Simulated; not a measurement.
Bond length: PBE-D3(BJ) against CCSD(T) for 6 species with Si–H bonds (Å; each level at its own relaxed geometries; where no basis is named, def2-TZVP; correlated levels with the program's default frozen cores; DFT functionals carry a dispersion term only where D3 is named; B3LYP without a tag has the VWN-RPA local term).

```csv
species,quantity,PBE-D3(BJ),B3LYP/6-31G*,CCSD(T),PBE-D3(BJ) − CCSD(T)
"SiH4, singlet",mean Si–H bond,1.493,1.486,1.481,+0.013
"[SiH3]+, singlet",mean Si–H bond,1.483,1.472,1.466,+0.017
"[H3OSi]+, singlet",mean Si–H bond,1.480,1.469,1.463,+0.017
"[SiH2F]+, singlet",mean Si–H bond,1.481,1.470,1.462,+0.018
"SiH2, singlet",mean Si–H bond,1.539,1.531,1.518,+0.020
"SiH(OH), singlet",mean Si–H bond,1.546,1.533,1.522,+0.023
```

Over these rows PBE-D3(BJ) lies above CCSD(T) in 6 and below it in 0. Mean signed difference +0.018 Å (median +0.018), mean absolute 0.018 Å. Range: +0.013 (SiH4, singlet) to +0.023 (SiH(OH), singlet); nearest: SiH4, singlet. Mean absolute difference of the other levels: B3LYP/6-31G* 0.008. Closest to frozen-core CCSD(T)/def2-TZVP on these rows: B3LYP/6-31G* (levels within 20 % of the best count alike).

CCSD(T) is a level with limits of its own, so these are differences from it and not errors. How the rows were picked: each rests on the lowest structure that CCSD(T) found for a species, here main-group singlets alone whose bonds of this kind lie within 0.06 Å of each other, and only if it has the bonds drawn (isomer and cluster sets apart). 6 such values of this class stand on points that pass the checks (modes over 15 cm⁻¹, clear bonding, no singlet with degenerate open orbitals and, where defined, T1 under 0.022 for singlets or 0.03 for open shells and <S²> within 0.1 of the pure value); d metals and atoms beyond krypton are not taken. For 6 of them PBE-D3(BJ) reaches like points (same bonds, angles within 12°, torsions within 30°, angle sums at three-coordinate atoms within 8°) that pass too. All of them are shown. Differences are taken before rounding.

SiH2, singlet, SiH(OH), singlet: The log notes that the restricted HF determinant, a minimum among restricted ones, is lowered by spin polarisation, as is common in HF with low-lying triplets, stretched bonds or diradicals.
